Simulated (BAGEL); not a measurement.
# C6H10 (SMILES C#CC(C)(C)C): HF/STO-3G (density fitting with cc-pvqz-jkfit)

What is the energy change on altering one bond length of C6H10 at HF/STO-3G (density fitting with cc-pvqz-jkfit)? 

The calculation is run with BAGEL 1.2.2.

1 further run of the same task is left out (set aside as unsound or not needed). Runs told in other sessions of the task aren't counted.

## 1. The structure to begin with

The species is C6H10 (16 atoms), meant as a singlet with charge 0. SMILES: `C#CC(C)(C)C`. The coordinates come from a PBE0-D4/def2-TZVP relaxation.

Bond lengths: C1–C2 1.201 Å, C2–C3 1.463 Å, C3–C4 1.532 Å, C3–C5 1.532 Å, C3–C6 1.532 Å, C1–H7 1.064 Å, C4–H8 1.093 Å, C4–H9 1.092 Å, C4–H10 1.092 Å, C5–H11 1.092 Å, C5–H12 1.093 Å, C5–H13 1.092 Å, C6–H14 1.092 Å, C6–H15 1.093 Å, C6–H16 1.092 Å. Some angles: C1–C2–C3 180.0°, C2–C3–C4 109.1°, C2–C3–C5 109.2°, C2–C3–C6 109.2°, C4–C3–C5 109.8°, C4–C3–C6 109.8°, C5–C3–C6 109.8°, C2–C1–H7 180.0°, C3–C4–H8 109.8°, C3–C4–H9 110.9°.

## 2. A single-point energy at HF/STO-3G (density fitting with cc-pvqz-jkfit)

The input, job.json:

```json
{ "bagel": [

{
  "title": "molecule",
  "basis": "sto-3g",
  "df_basis": "cc-pvqz-jkfit",
  "angstrom": true,
  "geometry": [
    { "atom": "C", "xyz": [       0.396240,       1.604510,      -2.037340 ] },
    { "atom": "C", "xyz": [       0.214510,       0.869470,      -1.104970 ] },
    { "atom": "C", "xyz": [      -0.006300,      -0.025180,       0.031540 ] },
    { "atom": "C", "xyz": [       0.665170,       0.566760,       1.274710 ] },
    { "atom": "C", "xyz": [       0.600540,      -1.396310,      -0.282170 ] },
    { "atom": "C", "xyz": [      -1.512090,      -0.168100,       0.274130 ] },
    { "atom": "H", "xyz": [       0.557260,       2.255720,      -2.863270 ] },
    { "atom": "H", "xyz": [       0.506810,      -0.093780,       2.131360 ] },
    { "atom": "H", "xyz": [       0.248720,       1.547370,       1.512350 ] },
    { "atom": "H", "xyz": [       1.739640,       0.680710,       1.119720 ] },
    { "atom": "H", "xyz": [       0.137440,      -1.833360,      -1.168750 ] },
    { "atom": "H", "xyz": [       0.441530,      -2.073540,       0.561230 ] },
    { "atom": "H", "xyz": [       1.673960,      -1.314840,      -0.462780 ] },
    { "atom": "H", "xyz": [      -2.009940,      -0.584870,      -0.603340 ] },
    { "atom": "H", "xyz": [      -1.689060,      -0.834960,       1.122200 ] },
    { "atom": "H", "xyz": [      -1.964410,       0.800390,       0.495360 ] }
  ]
},

{ "title": "hf" },

{ "title": "print", "file": "orbitals.molden", "orbitals": true }

]}
```

Launch:

```sh
BAGEL_NUM_THREADS=1 BAGEL job.json > job.out
```

The log of the run:

```text
* using 1 threads per process

  ===============================================================
  ===============================================================

  *** Geometry ***

  { "atom" : "C", "xyz" : [      0.748785,      3.032084,     -3.850015 ] },
  { "atom" : "C", "xyz" : [      0.405365,      1.643060,     -2.088091 ] },
  { "atom" : "C", "xyz" : [     -0.011905,     -0.047583,      0.059602 ] },
  { "atom" : "C", "xyz" : [      1.256989,      1.071021,      2.408853 ] },
  { "atom" : "C", "xyz" : [      1.134856,     -2.638643,     -0.533224 ] },
  { "atom" : "C", "xyz" : [     -2.857436,     -0.317663,      0.518031 ] },
  { "atom" : "H", "xyz" : [      1.053069,      4.262693,     -5.410796 ] },
  { "atom" : "H", "xyz" : [      0.957732,     -0.177219,      4.027687 ] },
  { "atom" : "H", "xyz" : [      0.470013,      2.924106,      2.857927 ] },
  { "atom" : "H", "xyz" : [      3.287443,      1.286355,      2.115964 ] },
  { "atom" : "H", "xyz" : [      0.259724,     -3.464548,     -2.208617 ] },
  { "atom" : "H", "xyz" : [      0.834371,     -3.918423,      1.060571 ] },
  { "atom" : "H", "xyz" : [      3.163326,     -2.484687,     -0.874527 ] },
  { "atom" : "H", "xyz" : [     -3.798236,     -1.105244,     -1.140147 ] },
  { "atom" : "H", "xyz" : [     -3.191861,     -1.577846,      2.120651 ] },
  { "atom" : "H", "xyz" : [     -3.712197,      1.512518,      0.936095 ] },

  Number of auxiliary basis functions:     1146

  Since a DF basis is specified, we compute 2- and 3-index integrals:
    o Being stored without compression. Storage requirement is 0.015 GB

  Number of basis functions:       40
  Number of electrons      :       46

    * METHOD: MOLECULE                             1.71

  *** RHF ***

  === Nuclear Repulsion ===
   227.3798186633

      * DIIS with orbital gradients will be used.

  === RHF iteration (sto-3g) ===
      0       -230.13194038          0.00829645           0.11
      1       -230.17822821          0.00332471           0.11
      2       -230.18240537          0.00169439           0.11
      3       -230.18354882          0.00032700           0.11
      4       -230.18359382          0.00001169           0.11
      5       -230.18359393          0.00000293           0.11
      6       -230.18359393          0.00000080           0.11
      7       -230.18359393          0.00000014           0.11
      8       -230.18359393          0.00000002           0.11
      9       -230.18359393          0.00000001           0.11
    * SCF iteration converged.

    * Permanent dipole moment:
           (    0.031738,     0.128785,    -0.163809) a.u.

    * METHOD: HF                                   1.29

    * METHOD: PRINT                                0.01

  ===============================================================
```

Run time: 3.3 s. Hardware: 1 thread of Arm Neoverse V1, shared host; peak memory 0.13 GiB.

## 3. The distorted shape, same level

The input, input.json:

```json
{ "bagel" : [

{
  "title" : "molecule",
  "basis" : "sto-3g",
  "df_basis" : "cc-pvqz-jkfit",
  "angstrom" : "true",
  "geometry" : [
    { "atom" : "C", "xyz" : [       0.572892,       2.320247,      -2.946570 ] },
    { "atom" : "C", "xyz" : [       0.391162,       1.585207,      -2.014200 ] },
    { "atom" : "C", "xyz" : [      -0.006300,      -0.025180,       0.031540 ] },
    { "atom" : "C", "xyz" : [       0.665170,       0.566760,       1.274710 ] },
    { "atom" : "C", "xyz" : [       0.600540,      -1.396310,      -0.282170 ] },
    { "atom" : "C", "xyz" : [      -1.512090,      -0.168100,       0.274130 ] },
    { "atom" : "H", "xyz" : [       0.733912,       2.971457,      -3.772500 ] },
    { "atom" : "H", "xyz" : [       0.506810,      -0.093780,       2.131360 ] },
    { "atom" : "H", "xyz" : [       0.248720,       1.547370,       1.512350 ] },
    { "atom" : "H", "xyz" : [       1.739640,       0.680710,       1.119720 ] },
    { "atom" : "H", "xyz" : [       0.137440,      -1.833360,      -1.168750 ] },
    { "atom" : "H", "xyz" : [       0.441530,      -2.073540,       0.561230 ] },
    { "atom" : "H", "xyz" : [       1.673960,      -1.314840,      -0.462780 ] },
    { "atom" : "H", "xyz" : [      -2.009940,      -0.584870,      -0.603340 ] },
    { "atom" : "H", "xyz" : [      -1.689060,      -0.834960,       1.122200 ] },
    { "atom" : "H", "xyz" : [      -1.964410,       0.800390,       0.495360 ] }
  ]
},

{
  "title" : "hf"
},

{
  "title" : "print",
  "file" : "orbitals.molden",
  "orbitals" : "true"
}

]}
```

Launch:

```sh
BAGEL_NUM_THREADS=1 BAGEL input.json > input.out
```

The log of the run:

```text
* using 1 threads per process

  ===============================================================
  ===============================================================

  *** Geometry ***

  { "atom" : "C", "xyz" : [      1.082609,      4.384631,     -5.568210 ] },
  { "atom" : "C", "xyz" : [      0.739189,      2.995607,     -3.806286 ] },
  { "atom" : "C", "xyz" : [     -0.011905,     -0.047583,      0.059602 ] },
  { "atom" : "C", "xyz" : [      1.256989,      1.071021,      2.408853 ] },
  { "atom" : "C", "xyz" : [      1.134856,     -2.638643,     -0.533224 ] },
  { "atom" : "C", "xyz" : [     -2.857436,     -0.317663,      0.518031 ] },
  { "atom" : "H", "xyz" : [      1.386893,      5.615240,     -7.128992 ] },
  { "atom" : "H", "xyz" : [      0.957732,     -0.177219,      4.027687 ] },
  { "atom" : "H", "xyz" : [      0.470013,      2.924106,      2.857927 ] },
  { "atom" : "H", "xyz" : [      3.287443,      1.286355,      2.115964 ] },
  { "atom" : "H", "xyz" : [      0.259724,     -3.464548,     -2.208617 ] },
  { "atom" : "H", "xyz" : [      0.834371,     -3.918423,      1.060571 ] },
  { "atom" : "H", "xyz" : [      3.163326,     -2.484687,     -0.874527 ] },
  { "atom" : "H", "xyz" : [     -3.798236,     -1.105244,     -1.140147 ] },
  { "atom" : "H", "xyz" : [     -3.191861,     -1.577846,      2.120651 ] },
  { "atom" : "H", "xyz" : [     -3.712197,      1.512518,      0.936095 ] },

  Number of auxiliary basis functions:     1146

  Since a DF basis is specified, we compute 2- and 3-index integrals:
    o Being stored without compression. Storage requirement is 0.015 GB

  Number of basis functions:       40
  Number of electrons      :       46

    * METHOD: MOLECULE                             1.70

  *** RHF ***

  === Nuclear Repulsion ===
   203.9001750992

      * DIIS with orbital gradients will be used.

  === RHF iteration (sto-3g) ===
      0       -229.79159494          0.01292372           0.11
      1       -229.86178506          0.01337635           0.11
      2       -229.92879975          0.00214136           0.11
      3       -229.93097338          0.00089871           0.11
      4       -229.93137418          0.00018224           0.11
      5       -229.93138908          0.00003306           0.11
      6       -229.93138984          0.00001086           0.11
      7       -229.93138994          0.00000335           0.11
      8       -229.93138995          0.00000150           0.11
      9       -229.93138995          0.00000061           0.11
     10       -229.93138995          0.00000013           0.11
     11       -229.93138995          0.00000003           0.11
     12       -229.93138995          0.00000001           0.11
    * SCF iteration converged.

    * Permanent dipole moment:
           (    0.316506,     1.282457,    -1.629237) a.u.

    * METHOD: HF                                   1.64

    * METHOD: PRINT                                0.01

  ===============================================================
```

Wall time 3.6 s (1 thread of Arm Neoverse V1, shared host); peak memory 0.13 GiB.

## 4. Outcome

At HF/STO-3G (density fitting with cc-pvqz-jkfit):

| quantity | value |
| --- | --- |
| first shape: total energy | -230.18359 Eh |
| first shape: dipole moment | 0.54 D |
| first shape: HOMO energy | -8.64 eV |
| first shape: LUMO energy | 10.94 eV |
| first shape: HOMO–LUMO gap | 19.58 eV |
| distorted shape: total energy | -229.93139 Eh |
| distorted shape: dipole moment | 5.33 D |
| distorted shape: HOMO energy | -6.99 eV |
| distorted shape: LUMO energy | 2.96 eV |
| distorted shape: HOMO–LUMO gap | 9.95 eV |
| energy change with the C2–C3 bond stretched from 1.463 to 2.634 Å | 6.863 eV |

In words: One bond (distorted shape) is far stretched, which a spin-restricted single reference describes badly; a broken-symmetry solution may lie lower. With the C2–C3 bond stretched from 1.463 to 2.634 Å the energy rises by 6.86 eV (158 kcal/mol). The first shape isn't relaxed at this level, so the change isn't measured from a minimum. A restricted reference can't describe the breaking bond well at this length. The minimal basis adds a large error of its own.
